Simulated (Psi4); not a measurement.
**M06-2X/6-31G(d) (spherical functions, sweep point 6) run of HNO (nitroxyl)**

Aim: a single-point energy of HNO (nitroxyl). 

Program for the calculation: Psi4 1.11.

4 further runs of the same task are left out: 4 set aside as unsound or not needed.

### Step 1. The system as given

HNO has 3 atoms, charge 0, and is taken as a singlet. SMILES: `N=O`. Geometry: relaxed at PBE0-D4/def2-TZVP.

Bond lengths: N1–O2 1.190 Å, N1–H3 1.063 Å. Angles: O2–N1–H3 108.9°.

### Step 2. A single-point energy at M06-2X/6-31G(d) (spherical functions, sweep point 6)

File calc.dat:

```
memory 1600 MB

molecule m {
  N     -0.283700     0.312790    -0.117160
  O      0.755300     0.397200     0.456500
  H     -0.471600    -0.709980    -0.339350
  symmetry c1
}

set {
  basis                6-31G*
  reference            rks
  puream               true
  scf_type             pk
  dft_radial_points    99
  dft_spherical_points 590
}

energy('m06-2x')
```

Launch:

```
$ psi4 -i calc.dat -o calc.out -n 1
```

calc.out:

```text
[...]
  Running in c1 symmetry.
[...]
  Nuclear repulsion =   30.697191710216298
[...]
  Multiplicity = 1
[...]
  Nalpha       = 8
  Nbeta        = 8
[...]
    Number of basis functions: 30
[...]
   @RKS iter   1:  -130.38071762400187   -3.81849e-01   8.56123e-03 ADIIS/DIIS
[...]
   @RKS iter   8:  -130.41111562320268   -1.42066e-09   2.58874e-07 DIIS
[...]
    Orbital Energies [Eh]
    ---------------------
    Doubly Occupied:
       1A    -19.721798     2A    -14.885336     3A     -1.309541
       4A     -0.819367     5A     -0.616927     6A     -0.536252
       7A     -0.535785     8A     -0.310311
[...]
  @RKS Final Energy:  -130.41111562320268
   => Energetics <=
    Nuclear Repulsion Energy =             30.6971917102162983
    One-Electron Energy =                -238.4773536053035912
    Two-Electron Energy =                  84.9370422859344245
    DFT Exchange-Correlation Energy =      -7.5679960140498057
    Empirical Dispersion Energy =           0.0000000000000000
    VV10 Nonlocal Energy =                  0.0000000000000000
    Total Energy =                       -130.4111156232026758
[...]
 Multipole Moments:
 ------------------------------------------------------------------------------------
     Multipole            Electronic (a.u.)      Nuclear  (a.u.)        Total (a.u.)
 ------------------------------------------------------------------------------------
 L = 1.  Multiply by 2.5417464519 to convert [e a0] to [Debye]
 Dipole X            :          0.4962929           -0.8153048           -0.3190118
 Dipole Y            :          0.3764485           -0.9732402           -0.5967918
 Dipole Z            :         -0.0000000           -0.0000000           -0.0000000
 Magnitude           :                                                    0.6767045
[...]
```

It took 6.3 s on 1 thread of Intel Xeon at 2.70GHz, shared host; peak memory 0.57 GiB.

### Step 3. Summary of results

Level: M06-2X/6-31G* (spherical functions, sweep point 6).

| quantity | value |
| --- | --- |
| total energy | -130.41112 Eh |
| dipole moment | 1.72 D |
| HOMO energy | -8.44 eV |
| LUMO energy | -0.96 eV |
| HOMO–LUMO gap | 7.49 eV |
